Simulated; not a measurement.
Input file:

```yaml
crystal:
  periodic: [false, false, false]
  atoms:
    - {symbol: B, position_ang: [0.000000, 0.000000, 0.000000]}
    - {symbol: Al, position_ang: [0.000000, 0.000000, 3.889000]}
basis:
  gaussian: {orbitals: aug-cc-pVDZ}
total_charge: -1
magnetization: {spin_polarized: false, initial_magnetization: 3}
correlation: {method: bccd_t, electrons: valence, diis_vectors: 4}
scf: {omitted_lower_state_checks: [cluster_reference]}
```

```sh
$ dft run in.yaml --threads 1 --pin off --events-out ev --progress --plain --max-ram 2393MiB
```

Log:

```
these checks for a lower state are left out or cut short: cluster_reference
503 factors; integrals over basis functions are off by at most 4.2e-4 eV
mean field evaluation 1: about -7241.7935 eV, gradient 1.3e1 eV
mean field evaluation 2: about -7242.2121 eV, gradient 1.2e1 eV
mean field evaluation 4: about -7247.3685 eV, gradient 7.6e0 eV
mean field evaluation 8: about -7248.0981 eV, gradient 1.9e0 eV
mean field evaluation 16: about -7249.1255 eV, gradient 1.1e0 eV
mean field evaluation 32: about -7249.3302 eV, gradient 4.7e-1 eV
mean field evaluation 64: about -7249.2249 eV, gradient 2.3e-6 eV
mean field evaluation 96: about -7249.1336 eV, gradient 8.0e-1 eV
mean field evaluation 128: about -7248.8238 eV, gradient 1.9e-1 eV
mean field evaluation 160: about -7248.6453 eV, gradient 3.6e-1 eV
...
cycle  17  -3.65207710 eV  change    2.0e-5 eV  update   8.6e-5
cycle  18  -3.65206861 eV  change    8.5e-6 eV  update   6.1e-5
cycle  19  -3.65206275 eV  change    5.9e-6 eV  update   4.5e-5
cycle  20  -3.65206276 eV  change   -5.1e-9 eV  update   3.7e-5
cycle  21  -3.65206188 eV  change    8.8e-7 eV  update   3.1e-5
cycle  22  -3.65205869 eV  change    3.2e-6 eV  update   2.4e-5
cycle  23  -3.65205486 eV  change    3.8e-6 eV  update   1.8e-5
cycle  24  -3.65205013 eV  change    4.7e-6 eV  update   1.2e-5
cycle  25  -3.65204776 eV  change    2.4e-6 eV  update   9.0e-6
cycle  26  -3.65204520 eV  change    2.6e-6 eV  update   7.1e-6
perturbative correction -0.16550866 eV, -0.0060823312 hartree
Total energy: -7253.27842743 eV, -266.5530657595 hartree
Checks for a lower state left out: cluster_reference
```

Ran on 1 thread of Arm Neoverse V1, shared host: 6 s wall, 0.16 GiB peak host memory.
